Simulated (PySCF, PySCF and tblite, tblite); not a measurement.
# C5H10O: conformers and averaged spectra, part 4 of 4

PySCF and tblite. Atoms count from 0. Earlier steps stand in the parts before.

## Step 21: Shieldings, conformer 3: B3LYP/pcSseg-1

What the job is given:

```
{"job": {"xc": "B3LYP", "basis": "pcSseg-1", "kind": "nmr", "pop": false}, "charge": 0, "multiplicity": 1}
O      2.232278     0.189715     0.262991
C      1.040173     0.026421    -0.469560
C      0.487494     1.412931    -0.855090
C     -0.840790     1.566254    -0.109959
C     -1.352209     0.131111    -0.004729
C     -0.085291    -0.643584     0.345064
H      2.578378    -0.685729     0.464623
H      1.241550    -0.559974    -1.387540
H      1.228950     2.184273    -0.602600
H      0.321057     1.461871    -1.942460
H     -0.663854     1.965458     0.902915
H     -1.543087     2.249735    -0.610512
H     -2.159399     0.000423     0.732030
H     -1.746921    -0.200669    -0.981288
H     -0.164019    -1.728501     0.174303
H      0.158660    -0.486774     1.409395
```

Output:

```text
coarse grid: 12720 points
cycle   1  E = -271.5758691167  dE =  6.299e-01  |g| = 7.327e-01  |ddm| = 3.419e+00
cycle   2  E = -271.4641445169  dE =  1.117e-01  |g| = 1.068e+00  |ddm| = 1.529e+00
cycle   3  E = -271.6825546949  dE = -2.184e-01  |g| = 7.698e-02  |ddm| = 1.008e+00
cycle   4  E = -271.6833557494  dE = -8.011e-04  |g| = 4.282e-02  |ddm| = 8.669e-02
cycle   5  E = -271.6837691008  dE = -4.134e-04  |g| = 7.012e-03  |ddm| = 3.930e-02
cycle   6  E = -271.6837792171  dE = -1.012e-05  |g| = 1.483e-03  |ddm| = 7.516e-03
cycle   7  E = -271.6837796800  dE = -4.629e-07  |g| = 4.062e-04  |ddm| = 1.459e-03
final grid: 120968 points
cycle   8  E = -271.7443869676  dE = -4.201e-05  |g| = 5.556e-03  |ddm| = 2.423e-02
cycle   9  E = -271.7443802605  dE =  6.707e-06  |g| = 7.694e-03  |ddm| = 1.096e-02
cycle  10  E = -271.7443947550  dE = -1.449e-05  |g| = 5.631e-04  |ddm| = 6.448e-03
cycle  11  E = -271.7443947991  dE = -4.410e-08  |g| = 2.981e-04  |ddm| = 6.467e-04
cycle  12  E = -271.7443948136  dE = -1.454e-08  |g| = 4.618e-05  |ddm| = 2.337e-04
cycle  13  E = -271.7443948140  dE = -3.897e-10  |g| = 5.745e-06  |ddm| = 4.421e-05
converged SCF energy = -271.7443948140

GIAO shielding tensors (ppm)
atom      isotropic    diamagn.    paramagn.     s11        s22        s33       span
  0 O      257.423     387.318    -129.895    225.692    257.225    289.353     63.661
  1 C      102.503     244.627    -142.124     71.658     99.926    135.926     64.269
  2 C      141.312     246.577    -105.265    112.282    147.593    164.062     51.780
  3 C      149.909     246.667     -96.759    129.227    154.910    165.590     36.363
  4 C      147.914     246.544     -98.631    121.577    156.684    165.480     43.903
  5 C      135.728     248.024    -112.296    107.840    139.072    160.273     52.434
  6 H       31.198      31.780      -0.582     22.242     28.525     42.828     20.586
  7 H       27.132      30.940      -3.808     23.710     26.670     31.015      7.305
  8 H       29.612      28.858       0.755     25.736     28.157     34.943      9.208
  9 H       29.597      29.623      -0.026     25.005     28.199     35.586     10.581
 10 H       29.778      30.055      -0.276     25.998     27.656     35.681      9.683
 11 H       29.857      28.704       1.153     25.492     27.257     36.822     11.330
 12 H       29.672      29.559       0.114     25.328     26.992     36.697     11.369
 13 H       30.166      30.618      -0.452     26.125     27.925     36.447     10.322
 14 H       29.437      31.038      -1.601     25.923     27.848     34.539      8.615
 15 H       30.149      31.439      -1.290     26.614     29.142     34.691      8.076
```

Wall time 14 s (1 thread of Arm Neoverse V1, shared host); peak memory 0.89 GiB.

In short: HOMO -7.28 eV, LUMO 0.92 eV; dipole 1.51 D.

## Step 22: Single-point energy, conformer 3: CAM-B3LYP/def2-SVPD

The job, as its differences from that of step 21:

```diff
@@ -1,2 +1,2 @@
-{"job": {"xc": "B3LYP", "basis": "pcSseg-1", "kind": "nmr", "pop": false}, "charge": 0, "multiplicity": 1}
+{"job": {"xc": "CAM-B3LYP", "basis": "def2-SVPD", "kind": "sp"}, "charge": 0, "multiplicity": 1}
 O      2.232278     0.189715     0.262991
```

Output:

```text
coarse grid: 12720 points
cycle   1  E = -271.3127364370  dE =  7.964e-01  |g| = 6.109e-01  |ddm| = 5.858e+00
cycle   2  E = -271.2861579959  dE =  2.658e-02  |g| = 7.541e-01  |ddm| = 1.510e+00
cycle   3  E = -271.3895631700  dE = -1.034e-01  |g| = 5.652e-02  |ddm| = 7.712e-01
cycle   4  E = -271.3900699978  dE = -5.068e-04  |g| = 2.939e-02  |ddm| = 1.165e-01
cycle   5  E = -271.3902749597  dE = -2.050e-04  |g| = 4.758e-03  |ddm| = 5.262e-02
cycle   6  E = -271.3902805310  dE = -5.571e-06  |g| = 8.005e-04  |ddm| = 1.215e-02
final grid: 120968 points
cycle   7  E = -271.4507922870  dE = -4.188e-05  |g| = 3.626e-03  |ddm| = 9.563e-02
cycle   8  E = -271.4507925296  dE = -2.425e-07  |g| = 3.667e-03  |ddm| = 1.354e-02
cycle   9  E = -271.4507958138  dE = -3.284e-06  |g| = 2.517e-04  |ddm| = 5.215e-03
cycle  10  E = -271.4507958208  dE = -7.075e-09  |g| = 2.227e-04  |ddm| = 8.700e-04
cycle  11  E = -271.4507958299  dE = -9.033e-09  |g| = 2.652e-05  |ddm| = 2.541e-04
cycle  12  E = -271.4507958300  dE = -1.746e-10  |g| = 3.823e-06  |ddm| = 9.211e-05
converged SCF energy = -271.4507958300
```

Run time: 13 s. Hardware: 1 thread of Arm Neoverse V1, shared host; peak memory 0.9 GiB.

This run: HOMO -9.15 eV, LUMO 1.24 eV; dipole 1.59 D.

## Step 23: The ensemble: properties at B3LYP/pcSseg-1

What the job is given:

```
{"job": {"study": "conf", "smiles": "OC1CCCC1", "search": {"seed": 6023, "n_embed": 90, "ff_keep": 18, "window": 3.0, "nmax": 8, "temps": [150, 200, 250, 298.15, 400], "t_ref": 298.15, "order": 0.0005, "geom": true}, "level": {"nmr": {"xc": "B3LYP", "basis": "pcSseg-1"}, "sp": {"xc": "CAM-B3LYP", "basis": "def2-SVPD"}, "change": "B3LYP/pcSseg-1; energies CAM-B3LYP/def2-SVPD", "top": 4}, "kind": "conf"}, "charge": 0, "multiplicity": 1}
O      1.661961    -0.682471     0.917387
C      0.960880    -0.533382    -0.299349
C      0.577180     0.927958    -0.541030
C     -0.601707     1.126033     0.405873
C     -1.421919    -0.151379     0.198726
C     -0.387379    -1.247973    -0.137643
H      2.472090    -0.165998     0.856809
H      1.549836    -0.952714    -1.137394
H      1.418581     1.619756    -0.371367
H      0.254626     1.055529    -1.588827
H     -0.223298     1.167225     1.439381
H     -1.172885     2.047485     0.218088
H     -2.040904    -0.403181     1.072292
H     -2.113516    -0.013502    -0.648143
H     -0.657130    -1.788204    -1.057248
H     -0.284013    -1.996240     0.661038
```

Output:

```text
conformer  sym    E(xTB)   E(DFT)   G(298.15 K)  weight  dipole/D
    1     C1      0.000    0.975    1.124   0.1036    1.910
    2     C1      1.515    0.000    0.000   0.6904    1.557
    3     C1      1.152    0.743    0.716   0.2061    1.589

mean shielding (ppm) by class
class atoms           150 K      200 K      250 K   298.15 K      400 K
  0 O  0            260.315    259.764    259.239    258.808    258.125
  1 C  1             102.29    102.312    102.332    102.347    102.371
  2 C  2,5          139.952    139.863     139.79    139.737    139.661
  3 C  3,4          151.905    151.731    151.593    151.492    151.353
  4 H  6             31.809     31.752     31.701     31.661     31.601
  5 H  7             27.176      27.18     27.185     27.189     27.197
  6 H  8,15          29.875     29.875     29.875     29.875     29.874
  7 H  9,14          29.893     29.866     29.842     29.825     29.799
  8 H  10,12         29.552     29.573     29.593     29.608     29.633
  9 H  11,13         30.008     30.006     30.005     30.003     30.001
```

Against the first level, at 298 K (shifts, ppm; largest changes first):

| atoms | WP04/pcSseg-1 in chloroform | B3LYP/pcSseg-1 | change |
| --- | --- | --- | --- |
| O0 | 63.5 | 75.2 | +11.8 |
| C3, C4 | 29.7 | 27.7 | -2.0 |
| C1 | 78.9 | 76.9 | -2.0 |
| H6 | 0.68 | -0.28 | -0.96 |
| C2, C5 | 39.9 | 39.5 | -0.4 |
| H7 | 4.00 | 4.19 | +0.19 |
| H10, H12 | 1.63 | 1.77 | +0.14 |
| H8, H15 | 1.47 | 1.51 | +0.03 |
| H11, H13 | 1.37 | 1.38 | +0.01 |
| H9, H14 | 1.57 | 1.56 | -0.01 |

Weights: from PBE0/def2-TZVP in chloroform energies 1: 19 %, 2: 62 %, 3: 19 %; from CAM-B3LYP/def2-SVPD energies 1: 10 %, 2: 69 %, 3: 21 % (with a dispersion term where the level has one and the same thermal terms, so they don't follow from the SCF energies alone).

## Step 24: Summary of results

The summary covers parts 1 to 4.

| quantity | value |
| --- | --- |
| conformers | 3; the first in weight is no. 2 (C1), 62 % at 298 K |
| root-mean-square dipole | 1.86 D |
| averaged 13C shifts (WP04/pcSseg-1 in chloroform) | 78.9, 39.9, 29.7 ppm |
| averaged 1H shifts (WP04/pcSseg-1 in chloroform) | 4.00, 1.63, 1.57, 1.47, 1.37, 0.68 ppm |

**Reading.** At 298 K conformer 2 holds 62 % of the ensemble (84 % at 150 K, 55 % at 400 K). xTB puts no. 1 lowest, DFT no. 2. Among conformers over 5 %, H6 differs by 0.57 ppm, while the average moves by 0.17 ppm from 150 to 400 K. Against 3 measured 13C shifts the average misses by 5.3 ppm, the leading conformer alone by 5.1 ppm. Vibration is missing from the shifts, so part of that gap is not the functional's. Protons on O, N, S or Se exchange and bind to solvent, so their values hold for the lone molecule only. Between WP04/pcSseg-1 in chloroform and B3LYP/pcSseg-1, O0 changes most, by 11.8 ppm; the energies behind both averages, dispersion terms included where typed, rank the same conformer first.
